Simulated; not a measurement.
Ideal-gas functions of C2H2N2O, SMILES `c1nnco1` at 800 K and 1 bar, from a frequency run at PBE0-D4/def2-TZVP.

Molar mass 70.05 g/mol, point group C2v (symmetry number 2), electronic degeneracy 1, moments of inertia 48.076, 48.723, 96.799 u Å². Harmonic wavenumbers (cm⁻¹, unscaled): 655, 687, 854, 880, 965, 966, 1034, 1135, 1136, 1241, 1322, 1567, 1590, 3298, 3305.

Use S(trans) = R[1.5 ln M + 2.5 ln T − 1.1517]; rotational temperatures θ = 24.2544 K / I; S(rot) = R[ln(√π/σ · √(T³/θAθBθC)) + 1.5]; for each mode x = 1.438777 ν̃/T, S = R[x/(eˣ − 1) − ln(1 − e⁻ˣ)] and H = RT x/(eˣ − 1); 1 cm⁻¹ = 0.0119627 kJ/mol; R = 8.31446 J/(mol·K).

**Question.** By hand: the entropy, in J/(mol·K).

**Answer.** Translation 182.4. Rotation: θ = 0.5045, 0.4978, 0.2506 K, giving 106.3. Vibration, mode by mode: 7.42, 7.07, 5.52, 5.31, 4.70, 4.69, 4.26, 3.69, 3.68, 3.18, 2.83, 2.00, 1.94, 0.15, 0.15, in all 56.6. Electronic 0.0. Sum 345.3 J/(mol·K).

**Question.** By hand: H − E and G − E in kJ/mol, counted from the electronic energy.

**Answer.** Zero-point energy ½ × 20635 × 0.0119627 = 123.4; thermal vibration 29.6; translation, rotation and pV give 4 RT = 26.6. H − E = 179.6 kJ/mol, and G − E = 179.6 − 800 × 345.3/1000 = -96.6 kJ/mol.

Vibration gives 16 % of the entropy.

Wall times of runs on this molecule (7 atoms): PBE0-D4/def2-TZVP relaxation, 19 s; PBE0-D4/def2-TZVP vibrational analysis, 84 s. They ran on 2 threads of AMD EPYC 7R13. The hosts were shared with other jobs. The program was a development build.
